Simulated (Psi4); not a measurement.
# PBE/6-31G(d) (spherical functions) run of C3H6O2 (ethyl formate)

Aim: the energy change on altering one bond length of C3H6O2 (ethyl formate) at PBE/6-31G* (spherical functions), from 2 runs. 

The results are computed with Psi4 1.11.

6 further runs of the same task are left out: 6 that didn't finish.

### 1 The structure to begin with

The species is C3H6O2 (11 atoms), meant as a singlet with charge 0. As SMILES, `CCOC=O`. The coordinates come from a PBE0-D4/def2-TZVP relaxation. This is one conformer, not always the lowest.

Bond lengths: C1–C2 1.508 Å, C2–O3 1.438 Å, O3–C4 1.329 Å, C4–O5 1.197 Å, C1–H6 1.092 Å, C1–H7 1.091 Å, C1–H8 1.092 Å, C2–H9 1.091 Å, C2–H10 1.090 Å, C4–H11 1.100 Å. Some angles: C1–C2–O3 111.3°, C2–O3–C4 116.4°, O3–C4–O5 126.3°, C1–C2–H9 111.3°, C1–C2–H10 111.5°, O3–C2–H9 108.7°, O3–C2–H10 104.4°, C2–C1–H6 109.6°, C2–C1–H7 110.8°, C2–C1–H8 110.9°.

### 2 Energy and forces at PBE/6-31G(d) (spherical functions)

input.json

```json
{
  "schema_name": "qcschema_input",
  "schema_version": 1,
  "molecule": {
    "schema_name": "qcschema_molecule",
    "schema_version": 2,
    "symbols": ["C", "C", "O", "C", "O", "H", "H", "H", "H", "H", "H"],
    "geometry": [-0.56597297, -0.99191724, 2.32889848, 0.30386796, 1.25496712, 0.80540127, -0.92728861, 1.34454014, -1.61571584, 0.10828131, -0.02796795, -3.44704942, 1.96210264, -1.31184788, -3.27489537, 0.29593111, -0.93465854, 4.20388474, -0.00888171, -2.75503172, 1.41842843, -2.61594787, -0.97377587, 2.55925609, 2.34420526, 1.21377109, 0.51022605, -0.21675159, 3.03036481, 1.71171392, -1.0094917, 0.20238967, -5.1846526],
    "molecular_charge": 0,
    "molecular_multiplicity": 1,
    "fix_symmetry": "c1",
    "fix_com": true,
    "fix_orientation": true
  },
  "driver": "gradient",
  "model": {
    "method": "pbe",
    "basis": "6-31G*"
  },
  "keywords": {
    "puream": true,
    "e_convergence": 1e-09,
    "d_convergence": 1e-08,
    "scf_type": "pk",
    "dft_radial_points": 99,
    "dft_spherical_points": 590,
    "scf_properties": ["MAYER_INDICES", "LOWDIN_CHARGES", "MULLIKEN_CHARGES"]
  }
}
```

Run with:

```
$ psi4 --qcschema input.json -n 1 --memory 1600MB
```

stdout:

```text
[...]
  Running in c1 symmetry.
[...]
  Nuclear repulsion =  181.403757971679994
[...]
  Multiplicity = 1
[...]
  Nalpha       = 20
  Nbeta        = 20
[...]
    Number of basis functions: 82
[...]
   @RKS iter   1:  -267.68925935181363   -1.25628e-01   1.07125e-02 ADIIS/DIIS
[...]
   @RKS iter  13:  -268.05706334864743   -2.27374e-12   2.81602e-09 DIIS
[...]
    Orbital Energies [Eh]
    ---------------------
    Doubly Occupied:
       1A    -18.815288     2A    -18.756806     3A    -10.004063
       4A     -9.945668     5A     -9.885467     6A     -1.017328
       7A     -0.932620     8A     -0.707363     9A     -0.608792
      10A     -0.516091    11A     -0.475675    12A     -0.424153
      13A     -0.406548    14A     -0.392320    15A     -0.358189
      16A     -0.341554    17A     -0.326381    18A     -0.294459
      19A     -0.259025    20A     -0.226643
[...]
  @RKS Final Energy:  -268.05706334864743
   => Energetics <=
    Nuclear Repulsion Energy =            181.4037579716799939
    One-Electron Energy =                -724.2394961965962921
    Two-Electron Energy =                 310.1813293023448068
    DFT Exchange-Correlation Energy =     -35.4026544260759195
    Empirical Dispersion Energy =           0.0000000000000000
    VV10 Nonlocal Energy =                  0.0000000000000000
    Total Energy =                       -268.0570633486474321
[...]
 Multipole Moments:
 ------------------------------------------------------------------------------------
     Multipole            Electronic (a.u.)      Nuclear  (a.u.)        Total (a.u.)
 ------------------------------------------------------------------------------------
 L = 1.  Multiply by 2.5417464519 to convert [e a0] to [Debye]
 Dipole X            :         -6.5410060            6.1446335           -0.3963725
 Dipole Y            :         -1.0953558            1.4550891            0.3597333
 Dipole Z            :         36.2821348          -35.7825311            0.4996038
 Magnitude           :                                                    0.7322043
[...]
  Mulliken Charges: (a.u.)
   Center  Symbol    Alpha    Beta     Spin     Total
       1     C     3.25458  3.25458  0.00000 -0.50916
       2     C     3.05115  3.05115  0.00000 -0.10230
       3     O     4.17543  4.17543  0.00000 -0.35086
       4     C     2.84689  2.84689  0.00000  0.30622
       5     O     4.18200  4.18200  0.00000 -0.36400
       6     H     0.41510  0.41510  0.00000  0.16979
       7     H     0.40395  0.40395  0.00000  0.19211
       8     H     0.41230  0.41230  0.00000  0.17539
       9     H     0.40919  0.40919  0.00000  0.18162
      10     H     0.41573  0.41573  0.00000  0.16854
      11     H     0.43368  0.43368  0.00000  0.13264
[...]
  -Total Gradient:
     Atom            X                  Y                   Z
    ------   -----------------  -----------------  -----------------
       1        0.000228038432     0.000431171017    -0.000983207155
       2       -0.002113217699     0.000091325161    -0.002585845302
       3        0.016639039339    -0.013872576365    -0.004324904042
       4        0.015737285024    -0.007772213847     0.010244710040
       5       -0.032231957923     0.022732772614    -0.001568925761
       6       -0.002831170375     0.000149528742    -0.006861629605
       7       -0.001979767365     0.006093413118     0.003245532378
       8        0.007195205012     0.000293024672    -0.000901331861
       9       -0.007609851108     0.000238966496     0.000931887624
      10        0.001737981667    -0.006480258204    -0.003175380339
      11        0.005231228511    -0.001902919655     0.005983168334
[...]
```

Wall time 74 s (1 thread of Intel Xeon at 2.50GHz (Skylake/Cascade Lake), shared host); peak memory 0.96 GiB.

### 3 The distorted shape: a single-point energy at PBE/6-31G(d) (spherical functions)

c3h6o2.xyz

```xyz
11
C3H6O2
C     -0.463918    -0.306986     1.523162
C     -0.003618     0.882014     0.716962
O     -0.655118     0.929414    -0.564238
C      0.057300    -0.014800    -1.824100
O      1.038300    -0.694200    -1.733000
H     -0.007818    -0.276686     2.515362
H     -0.169118    -1.239986     1.041362
H     -1.548718    -0.297386     1.645062
H      1.076082     0.860214     0.560762
H     -0.279118     1.821514     1.196562
H     -0.534200     0.107100    -2.743600
```

c3h6o2_ase.py

```python
import numpy as np
from ase.calculators.psi4 import Psi4
from ase.io import read

a = read('c3h6o2.xyz')
calc = Psi4(atoms=a, method='pbe', basis='6-31G*', memory='1600MB', num_threads=1, charge=0, multiplicity=1, label='c3h6o2', reference='rks')
calc.psi4.set_options({'puream': True, 'e_convergence': 1e-09, 'd_convergence': 1e-08, 'scf_type': 'pk', 'dft_radial_points': 99, 'dft_spherical_points': 590})
a.calc = calc

print(f'energy: {a.get_potential_energy():.6f} eV')
```

Run with:

```
$ python c3h6o2_ase.py
```

c3h6o2.dat:

```text
[...]
  Running in c1 symmetry.
[...]
  Nuclear repulsion =  169.882802511295239
[...]
  Multiplicity = 1
[...]
  Nalpha       = 20
  Nbeta        = 20
[...]
    Number of basis functions: 82
[...]
   @RKS iter   1:  -267.62716771472617   -4.46644e-01   1.08415e-02 ADIIS/DIIS
[...]
   @RKS iter  13:  -268.01283500849502   -2.38742e-11   7.31231e-09 DIIS
[...]
    Orbital Energies [Eh]
    ---------------------
    Doubly Occupied:
       1A    -18.815257     2A    -18.779585     3A    -10.033719
       4A     -9.927138     5A     -9.872977     6A     -0.999088
       7A     -0.888487     8A     -0.669594     9A     -0.573763
      10A     -0.527172    11A     -0.444615    12A     -0.420378
      13A     -0.397195    14A     -0.382233    15A     -0.363809
      16A     -0.340200    17A     -0.316420    18A     -0.296793
      19A     -0.238772    20A     -0.219472
[...]
  @RKS Final Energy:  -268.01283500849502
   => Energetics <=
    Nuclear Repulsion Energy =            169.8828025112952389
    One-Electron Energy =                -701.5923519557449026
    Two-Electron Energy =                 298.9352209076966460
    DFT Exchange-Correlation Energy =     -35.2385064717420491
    Empirical Dispersion Energy =           0.0000000000000000
    VV10 Nonlocal Energy =                  0.0000000000000000
    Total Energy =                       -268.0128350084950171
[...]
 Multipole Moments:
 ------------------------------------------------------------------------------------
     Multipole            Electronic (a.u.)      Nuclear  (a.u.)        Total (a.u.)
 ------------------------------------------------------------------------------------
 L = 1.  Multiply by 2.5417464519 to convert [e a0] to [Debye]
 Dipole X            :          1.2047289           -1.3491623           -0.1444334
 Dipole Y            :          0.0028526            0.0422458            0.0450984
 Dipole Z            :         -6.0884568            6.0339627           -0.0544941
 Magnitude           :                                                    0.1608243
[...]
```

The script printed:

```text
energy: -7293.000713 eV
```

It took 56 s on 1 thread of Intel Xeon at 2.50GHz (Skylake/Cascade Lake), shared host; peak memory 0.95 GiB.

### 4 Results

At PBE/6-31G* (spherical functions):

| quantity | value |
| --- | --- |
| first shape: total energy | -268.05706 Eh |
| first shape: dipole moment | 1.86 D |
| first shape: HOMO energy | -6.17 eV |
| first shape: LUMO energy | -0.54 eV |
| first shape: HOMO–LUMO gap | 5.62 eV |
| first shape: largest force on an atom | 2.030 eV/Å |
| distorted shape: total energy | -268.01284 Eh |
| distorted shape: dipole moment | 0.41 D |
| distorted shape: HOMO energy | -5.97 eV |
| distorted shape: LUMO energy | -1.90 eV |
| distorted shape: HOMO–LUMO gap | 4.07 eV |
| energy change with the O3–C4 bond stretched from 1.329 to 1.728 Å | 1.204 eV |

With the O3–C4 bond stretched from 1.329 to 1.728 Å the energy rises by 1.20 eV (116 kJ/mol). The first shape isn't relaxed at this level, so the change isn't measured from a minimum. The largest force (first shape) is 2.03 eV/Å: the shape isn't a stationary point for this species at this level.
